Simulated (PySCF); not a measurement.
Species: C₅H₁₁P.
Atom-mapped SMILES: `[CH2:1]=[CH:2][CH2:3][PH:4][CH2:5][CH3:6]` (hydrogens: H7, H8 on C1; H9 on C2; H10, H11 on C3; H12 on P4; H13, H14 on C5; H15, H16, H17 on C6)

Structure used (PBE0-D3(BJ)/def2-SVP), in Å, numbered top down from 1:
```
atom  x, y, z in Å
C1     3.324   -0.330   -0.776
C2     2.504   -0.333    0.277
C3     1.080   -0.781    0.257
P4    -0.081    0.665    0.522
C5    -1.707   -0.166    0.152
C6    -2.849    0.834    0.030
H7     4.351    0.033   -0.692
H8     2.998   -0.690   -1.758
H9     2.874    0.047    1.237
H10    0.888   -1.476    1.093
H11    0.842   -1.309   -0.680
H12    0.113    1.258   -0.766
H13   -1.897   -0.858    0.990
H14   -1.627   -0.784   -0.757
H15   -2.967    1.423    0.953
H16   -2.676    1.543   -0.795
H17   -3.804    0.324   -0.168
```

All values: PBE0/pcSseg-1 and CAM-B3LYP/def2-SVPD (PySCF, non-relativistic), on one gas-phase PBE0-D3(BJ)/def2-SVP geometry that isn't relaxed in the solvent. The solvent is an IEF-PCM continuum (van der Waals radii × 1.2). Specific hydrogen bonds and non-electrostatic terms are outside this model.

Gas phase at PBE0/pcSseg-1: HOMO -6.75 eV, LUMO 0.17 eV, dipole 1.35 D.

**Question.** What does the continuum do to the energy, the frontier levels and the dipole at PBE0/pcSseg-1 in chloroform and acetonitrile?

**Answer.** 
```json
{"solvent": "chloroform", "ε": "4.711", "E(solvent) − E(gas) (kJ/mol)": "-9.52", "polarisation term (kJ/mol)": "-10.43", "distortion of the solute (kJ/mol)": "0.91", "HOMO (eV)": "-6.79", "LUMO (eV)": "0.19", "dipole (D)": "1.73"}
{"solvent": "acetonitrile", "ε": "35.69", "E(solvent) − E(gas) (kJ/mol)": "-13.48", "polarisation term (kJ/mol)": "-15.41", "distortion of the solute (kJ/mol)": "1.93", "HOMO (eV)": "-6.83", "LUMO (eV)": "0.18", "dipole (D)": "1.92"}
```

The first energy column is the sum of the next two and covers electrostatics alone. From chloroform to acetonitrile the lowering changes by a factor 1.41, Onsager's factor (ε − 1)/(2ε + 1) by 1.35 and ε itself by 7.6.

**Question.** Which radius a makes the point-dipole formula ΔE = −[(ε − 1)/(2ε + 1)]·μ²/a³ give the value in acetonitrile, with the gas-phase dipole?

**Answer.** μ = 0.533 au and |ΔE| = 0.00513 Eh give a = 1.58 Å; the farthest nucleus lies 4.32 Å from the centroid of the nuclei, so such a sphere wouldn't even hold the nuclei. The formula assumes a rigid point dipole at the centre of a sphere.

**Question.** Give the dipole vector in the frame of the coordinates (D, pointing from negative to positive charge), gas and acetonitrile.

**Answer.** Gas (-0.67, -0.97, -0.67), solvent (-0.92, -1.40, -0.93). Its length changes by +42 % and its direction by 1°.

**Question.** Which ESP-fitted charges (PBE0/pcSseg-1) respond most in acetonitrile (means over atoms taken as equivalent)?

**Answer.** 
```csv
atoms,environment,gas (e),solvent (e),change
P4,phosphine phosphorus,-0.364,-0.457,-0.093
C5,sp3 carbon bound to phosphorus,+0.149,+0.198,+0.049
C3,sp3 carbon bound to phosphorus,-0.018,+0.028,+0.046
C2,alkene CH carbon,-0.136,-0.177,-0.041
C6,methyl carbon,-0.307,-0.337,-0.030
C1,terminal =CH2 carbon,-0.506,-0.531,-0.025
H12,P–H hydrogen,+0.148,+0.170,+0.022
H9,vinylic hydrogen,+0.162,+0.176,+0.014
```

Gas phase at CAM-B3LYP/def2-SVPD: HOMO -8.04 eV, LUMO 1.21 eV, dipole 1.34 D.

**Question.** What does the continuum do to the energy, the frontier levels and the dipole at CAM-B3LYP/def2-SVPD in acetonitrile?

**Answer.** 
```
     solvent      ε  E(solvent) − E(gas) (kJ/mol)  polarisation term (kJ/mol)  distortion of the solute (kJ/mol)  HOMO (eV)  LUMO (eV)  dipole (D)
acetonitrile  35.69                        -12.82                      -15.30                               2.48      -8.09       1.24        2.01
```

**Question.** How does the static polarisability (CAM-B3LYP/def2-SVPD, frozen core, with the continuum's full static response) change?

**Answer.** 
```json
{"medium": "gas", "isotropic (au)": "91.1", "principal values (au)": "76.3, 78.4, 118.7", "⟨r²⟩ of the electrons (bohr²)": "1159.1"}
{"medium": "acetonitrile", "isotropic (au)": "126.5", "principal values (au)": "111.8, 115.7, 152.0", "⟨r²⟩ of the electrons (bohr²)": "1159.1"}
```

The isotropic value in acetonitrile is 1.39 times the gas-phase one; no cavity-field correction is applied. ⟨r²⟩ is taken about the centre of nuclear charge.

Hardware: AMD EPYC 9R45, one thread, no GPU (shared host). Cost: 10 s of wall time, 1.0 GiB resident at most. This is the whole shielding run at PBE0/pcSseg-1 in acetonitrile, SCF included.
